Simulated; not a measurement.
Two structures of CH4FNO2, closed shell, reached by relaxing down either side of one saddle point (PBE0-D4/def2-TZVP). Energies are electronic, without zero-point energy. Program: an electronic-structure code. Basis: def2-TZVPP and def2-QZVPP. Cores are frozen in the correlated methods. Extrapolation: Hartree–Fock as exp(−7.88 √X), correlation as X^−2.97. First:

H1  (0.336, -1.346, 0.548)
N2  (0.342, -0.907, -0.360)
C3  (-0.046, 0.367, -0.439)
O4  (0.000, 0.851, -1.684)
O5  (-0.412, 1.052, 0.508)
H6  (-0.345, 0.179, 1.820)
F7  (-0.208, -0.559, 2.419)
H8  (0.630, -1.406, -1.181)
H9  (-0.297, 1.768, -1.633)
(Å)

Second:

```xyz
9
angstrom
H 0.2016 -1.2199 1.1468
N 0.3412 -0.9285 -0.3090
C -0.0134 0.2824 -0.4754
O -0.0201 0.8975 -1.6507
O -0.4122 1.0468 0.5212
H -0.3721 0.5027 1.3463
F -0.0230 -0.9878 2.1007
H 0.6236 -1.3975 -1.1575
H -0.3256 1.8042 -1.5226
```

**Question.** Which bonds change from the first to the second?

**Answer.** CH₃NO₂ ([NH2][C]([O])[OH]) + HF → CH₃NO₂ ([NH][C]([OH])[OH]) + HF; bonds formed: H1–F7, O5–H6; bonds broken: H1–N2, H6–F7.

**Question.** Give the saddle point's structure and its height above each. (Judge from chemistry; the value comes from the calculation.)

**Answer.** By the calculation: 77.1 kJ/mol above the first and 12.9 kJ/mol above the second (CCSD(T) at an estimated basis limit (MP2 extrapolated from triple and quadruple zeta, plus CCSD(T) − MP2 in triple zeta)).
H1  (0.216, -1.165, 0.949)
N2  (0.335, -0.928, -0.274)
C3  (-0.024, 0.296, -0.439)
O4  (-0.020, 0.882, -1.623)
O5  (-0.411, 1.024, 0.562)
H6  (-0.346, 0.397, 1.390)
F7  (-0.054, -0.855, 2.036)
H8  (0.627, -1.442, -1.089)
H9  (-0.324, 1.792, -1.511)
(Å)

The T1 diagnostic stays at or below 0.014.

Labels in which every atom is bracketed show which atoms are joined, not bond orders.

For scale, one of the runs: CCSD(T)/def2-TZVPP, 211 basis functions, launched by `dft run in.yaml --threads 4 --pin off --events-out ev --progress --plain --max-ram 9574MiB`. Hardware: 4 CPU threads of an Arm Neoverse V1, shared host. Wall time 89 s; peak host memory 3.4 GiB.
